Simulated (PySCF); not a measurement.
C₃H₈FN.
Geometry (PBE0-D3(BJ)/def2-SVP, Å), atoms numbered from 1 in this order:
```xyz
13
C3H8FN angstrom
C     -0.9254    1.0783   -0.2450
C     -0.1384   -0.2222   -0.3510
N     -0.7549   -1.3744    0.2823
C      1.2569   -0.0802    0.2317
F      1.9208    0.9726   -0.3488
H     -1.0764    1.3549    0.8125
H     -1.9162    0.9750   -0.7142
H     -0.3940    1.9059   -0.7377
H     -0.0088   -0.4657   -1.4207
H     -1.0290   -1.1421    1.2368
H     -1.6124   -1.6292   -0.2020
H      1.8267   -1.0082    0.0656
H      1.1986    0.1032    1.3214
```

Method used: core-valence-separated Tamm–Dancoff BHandHLYP/aug-pcX-1 (pcseg-1 on H) in PySCF, non-relativistic, gas phase, PBE0-D3(BJ)/def2-SVP geometry. Absolute energies from this functional tend to lie a few eV below measured edges; no shift was applied.

List the carbon K-edge absorption lines.

```csv
E (eV),f,core hole on,main final orbital
285.29,0.0123,C1,LUMO (67 %)
285.89,0.0265,C1,LUMO+1 (52 %)
286.20,0.0185,C1,LUMO+2 (35 %)
286.45,0.0231,C2,LUMO (42 %)
286.65,0.0095,C1,LUMO+2 (36 %)
286.88,0.0561,C4,spread
287.12,0.0056,C1,LUMO+3 (35 %)
287.23,0.0110,C2,LUMO+3 (39 %)
287.27,0.0050,C1,LUMO+1 (36 %)
287.64,0.0102,C1,spread
287.65,0.0072,C2,LUMO+1 (30 %)
287.73,0.0192,C4,spread
287.86,0.0011,C1,LUMO+5 (43 %)
287.89,0.0045,C2,LUMO+2 (54 %)
288.01,0.0008,C1,LUMO+8 (52 %)
```

The first line with a tenth or more of the strongest one's intensity is at 285.29 eV (f = 0.012), with the hole on C1 (methyl carbon). The strongest listed is at 286.88 eV (f = 0.056; C4).

What does the F 1s absorption edge look like?

```json
{"E (eV)": "685.52", "f": "0.0245", "core hole on": "F5", "main final orbital": "spread"}
{"E (eV)": "686.53", "f": "0.0081", "core hole on": "F5", "main final orbital": "LUMO+3 (45 %)"}
{"E (eV)": "687.06", "f": "0.0011", "core hole on": "F5", "main final orbital": "LUMO+1 (78 %)"}
{"E (eV)": "687.24", "f": "0.0013", "core hole on": "F5", "main final orbital": "LUMO+2 (41 %)"}
{"E (eV)": "687.67", "f": "0.0101", "core hole on": "F5", "main final orbital": "LUMO (33 %)"}
{"E (eV)": "688.02", "f": "0.0018", "core hole on": "F5", "main final orbital": "LUMO+4 (54 %)"}
{"E (eV)": "688.20", "f": "0.0030", "core hole on": "F5", "main final orbital": "LUMO+7 (55 %)"}
```

The first line with a tenth or more of the strongest one's intensity is at 685.52 eV (f = 0.024), with the hole on F5 (alkyl fluorine). It is also the strongest listed.

Give energies, oscillator strengths and core holes at the N K edge.

```
E (eV)       f  core hole on  main final orbital
399.29  0.0137            N3         LUMO (72 %)
400.16  0.0336            N3       LUMO+1 (42 %)
401.25  0.0085            N3       LUMO+2 (45 %)
401.47  0.0043            N3       LUMO+3 (45 %)
401.94  0.0078            N3       LUMO+1 (45 %)
402.11  0.0114            N3       LUMO+6 (34 %)
402.31  0.0011            N3       LUMO+5 (43 %)
```

The first line with a tenth or more of the strongest one's intensity is at 399.29 eV (f = 0.014), with the hole on N3 (primary amine nitrogen). The strongest listed is at 400.16 eV (f = 0.034; N3).

Roots within 0.03 eV whose holes lie on the same, on equivalent or on shared atoms are summed into one line, and the highest roots are left out, as the search may have cut off their partners. Final orbitals are the ground state's empty Kohn–Sham orbitals.

What is the summed oscillator strength of the listed C K lines, and their intensity-weighted mean energy?

Σf = 0.211 over 15 lines from 285.29 to 288.01 eV; the weighted mean is 286.75 eV. The strongest line holds 27 % of the sum.

The ionisation thresholds weren't computed; near and above them a finite basis only mimics Rydberg series and continuum.

The run took about 40 s of CPU time (one thread, shared machine).

One conformer stands for the species.
